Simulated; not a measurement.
A made-up structure of C₃H₄N (charge -1), singlet:

C1  (0.100, -2.081, 0.361)
C2  (0.555, 0.286, 0.017)
C3  (0.637, -0.965, 0.698)
N4  (-0.515, 1.121, -0.066)
H5  (-1.417, 0.854, 0.330)
H6  (-0.427, 2.075, -0.413)
H7  (1.511, 0.647, -0.372)
H8  (-0.398, -1.982, -0.570)
(Å)

It is relaxed with PBE-D4/def2-SVPD and then PBE0-D4/def2-TZVPD. Atoms count as bonded within 1.22 times the sum of their covalent radii (H–H: 0.88 Å). The end point is not checked to be a true minimum.

Problem. Does its bonding change? (A judgement: the text doesn't fix the answer.)

Solution. The calculation gives: No: no bond forms or breaks.

Where it ends: The first stage lowers the energy by 2.10 eV in 30 steps. It ends as C₃H₄N ([CH][C][CH][NH2]), total charge -1:
C1  (0.150, -1.985, 0.640)
C2  (0.582, 0.429, -0.275)
C3  (0.351, -0.832, 0.121)
N4  (-0.374, 1.513, -0.097)
H5  (-1.231, 1.312, -0.604)
H6  (-0.652, 1.565, 0.879)
H7  (1.532, 0.726, -0.713)
H8  (-0.312, -2.771, 0.035)
(Å)

Labels in which every atom is bracketed show which atoms are joined, not bond orders.

For scale, one of the runs: PBE0-D4/def2-TZVPD relaxation, 184 basis functions, launched by `dft run in.yaml --threads 2 --pin off --events-out ev --progress --plain --max-ram 4352MiB`. Hardware: 2 CPU threads of an Arm Neoverse V2, shared host. Wall time about 37 s.
